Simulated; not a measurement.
Consider the substitution at a C–C bond: `CC(C)(F)C=S` + `OC=S` → `S=COC=S` + `CC(C)F`.

Calculated with an electronic-structure code (gas phase, PBE0-D4/def2-TZVP geometries, no zero-point term in ΔE). CCSD(T)/CBS is the MP2 limit (def2-TZVPP, def2-QZVPP) plus CCSD(T) − MP2 in def2-TZVPP, frozen cores. This one scheme is used for every species. Functionals use def2-TZVPP. B3LYP here is the variant with VWN-RPA as its local correlation; programs differ in this. Each species was taken in one conformer, which may not be the lowest.

```json
{"level": "r2SCAN-D4", "ΔE (kJ/mol)": "11.1"}
{"level": "B3LYP-D4", "ΔE (kJ/mol)": "9.2"}
{"level": "HF/def2-TZVPP", "ΔE (kJ/mol)": "13.3"}
{"level": "MP2/def2-QZVPP", "ΔE (kJ/mol)": "22.1"}
```

(1) What does CCSD(T)/CBS give? (Estimate.)

Largest T1 diagnostic among the species: 0.018.

Results:

(1) The program gave: +22.3 kJ/mol. The listed levels differ from it by -11.2, -13.1, -9.0, -0.2 kJ/mol.

The D4 term adds +6.9 kJ/mol with B3LYP and +3.7 kJ/mol with PBE0; it sums over pairs of atoms, weighted by their polarisabilities, and B3LYP, whose exchange is more repulsive, gets the larger term. From PBE to PBE0 (25 % exact exchange), in def2-TZVPP and without D4, ΔE moves by +6.7 kJ/mol. In def2-TZVPP, CCSD(T) changes the Hartree–Fock value by +5.8 kJ/mol (the triples alone add −1.1 kJ/mol) and MP2 changes it by +6.9 kJ/mol.

CCSD(T)/CBS has its own doubt, a few kJ/mol and more with outer-core shells, so smaller differences from it don't rank the levels.

Wall times of runs on species here (5 to 13 atoms): PBE0-D4/def2-TZVPP single point (4 runs), 1.3 to 3.6 s each on 2 threads, plus one NVIDIA H100 GPU for one of the runs; PBE0-D4/def2-TZVP vibrational analysis (3 runs), 22 s to 2.4 min each on 2 threads. They ran on various AMD EPYC and Intel Xeon processors (where recorded). Some hosts and some GPUs were shared, and the program was a development build.
